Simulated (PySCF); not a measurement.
ClNa, charge -1, doublet, at the geometry of the source list (a state made from the parent by changing its charge; the spin is typed, not shown lowest); HF/def2-SVP (PySCF).

PySCF was given this input:
```python
from pyscf import gto, scf

mol = gto.Mole()
mol.atom = '''
    Na   -0.68920000   -0.60870000   -0.64730000
    Cl    0.68920000    0.60870000    0.64730000
'''
mol.basis = 'def2-svp'
mol.charge = -1
mol.spin = 1
mol.verbose = 4
mol.build()

mf = scf.UHF(mol)
mf.kernel()
mf.analyze()
```

It wrote (shortened):

```
PySCF version 2.14.0

[INPUT] verbose = 4
[INPUT] num. atoms = 2
[INPUT] num. electrons = 29
[INPUT] charge = -1
[INPUT] spin (= nelec alpha-beta = 2S) = 1
[INPUT] symmetry False subgroup None
[INPUT] Mole.unit = angstrom
[INPUT] Symbol           X                Y                Z      unit          X                Y                Z       unit  Magmom
[...]
nuclear repulsion = 43.9998985369075
number of shells = 15
number of NR pGTOs = 69
number of NR cGTOs = 33
basis = def2-svp
ecp = {}

******** <class 'pyscf.scf.uhf.UHF'> ********
method = UHF
initial guess = minao
damping factor = 0
level_shift factor = 0
DIIS = <class 'pyscf.scf.diis.CDIIS'>
diis_start_cycle = 1
diis_space = 8
diis_damp = 0
SCF conv_tol = 1e-09
SCF conv_tol_grad = None
SCF max_cycles = 50
direct_scf = True
direct_scf_tol = 1e-13
number electrons alpha = 15  beta = 14
Set gradient conv threshold to 3.16228e-05
init E= -620.989694516994

cycle= 1 E= -621.188681810155  delta_E= -0.199  |g|= 0.212  |ddm|= 1.24
cycle= 2 E= -621.223520066677  delta_E= -0.0348  |g|= 0.0789  |ddm|= 0.735
cycle= 3 E= -621.227749604398  delta_E= -0.00423  |g|= 0.014  |ddm|= 0.201
cycle= 4 E= -621.228699979353  delta_E= -0.00095  |g|= 0.00478  |ddm|= 0.168
cycle= 5 E= -621.228822167131  delta_E= -0.000122  |g|= 0.000964  |ddm|= 0.0643
cycle= 6 E= -621.228825261442  delta_E= -3.09e-06  |g|= 0.000301  |ddm|= 0.0132
cycle= 7 E= -621.228825571725  delta_E= -3.1e-07  |g|= 8.84e-05  |ddm|= 0.00682
cycle= 8 E= -621.228825600496  delta_E= -2.88e-08  |g|= 1.8e-05  |ddm|= 0.00273
cycle= 9 E= -621.228825601203  delta_E= -7.07e-10  |g|= 3.65e-06  |ddm|= 0.000284
Extra cycle  E= -621.228825601223  delta_E= -2.02e-11  |g|= 1.84e-06  |ddm|= 1.1e-05
converged SCF energy = -621.228825601223  <S^2> = 0.75037752  2S+1 = 2.0003775
**** SCF Summaries ****
Total Energy =                        -621.228825601223207
Nuclear Repulsion Energy =              43.999898536907544
One-electron Energy =                 -957.995254204116009
Two-electron Energy =                  292.766530065985307
Two-electron Coulomb Energy =          334.602915698104880
DFT Exchange-Correlation Energy =      -41.836385632119573
**** MO energy ****
                             alpha | beta                alpha | beta
[...]
To work with the spin densities directly, `use mulliken_meta_spin()` only printing them here.

 ** Mulliken spin pop alpha/beta on meta-lowdin orthogonal AOs **
 ** Mulliken Spin Density (per AO)  **
spin_pop of  0 Na 1s        0.00000
spin_pop of  0 Na 2s        0.00006
spin_pop of  0 Na 3s        0.74156
spin_pop of  0 Na 4s        0.05911
spin_pop of  0 Na 2px      -0.00000
spin_pop of  0 Na 2py      -0.00000
spin_pop of  0 Na 2pz      -0.00000
spin_pop of  0 Na 3px       0.05302
spin_pop of  0 Na 3py       0.04185
spin_pop of  0 Na 3pz       0.04703
spin_pop of  0 Na 3dxy      0.00269
spin_pop of  0 Na 3dyz      0.00237
spin_pop of  0 Na 3dz^2    -0.00008
spin_pop of  0 Na 3dxz      0.00304
spin_pop of  0 Na 3dx2-y2   -0.00004
spin_pop of  1 Cl 1s        0.00000
spin_pop of  1 Cl 2s        0.00000
spin_pop of  1 Cl 3s        0.02001
spin_pop of  1 Cl 4s        0.01666
spin_pop of  1 Cl 2px       0.00000
spin_pop of  1 Cl 2py       0.00000
spin_pop of  1 Cl 2pz       0.00000
spin_pop of  1 Cl 3px       0.00372
spin_pop of  1 Cl 3py       0.00242
spin_pop of  1 Cl 3pz       0.00302
spin_pop of  1 Cl 4px       0.00129
spin_pop of  1 Cl 4py       0.00102
spin_pop of  1 Cl 4pz       0.00114
spin_pop of  1 Cl 3dxy      0.00003
spin_pop of  1 Cl 3dyz      0.00003
spin_pop of  1 Cl 3dz^2     0.00002
spin_pop of  1 Cl 3dxz      0.00003
spin_pop of  1 Cl 3dx2-y2    0.00002
 ** Mulliken Spin Density (per atom)  **
spin density of  0 Na =      0.95060
spin density of  1 Cl =      0.04940
 ** Mulliken pop alpha/beta on meta-lowdin orthogonal AOs **
 ** Mulliken pop       alpha | beta **
[...]
In total            15.00000 | 14.00000
 ** Mulliken atomic charges   ( Nelec_alpha | Nelec_beta ) **
charge of  0Na =     -0.10850  (     6.02955      5.07895 )
charge of  1Cl =     -0.89150  (     8.97045      8.92105 )

WARN: System has nonzero charge -1; the dipole moment is origin-dependent.
Location of origin: [0. 0. 0.]

Dipole moment(X, Y, Z, Debye):  1.32081,  1.16654,  1.24051
```
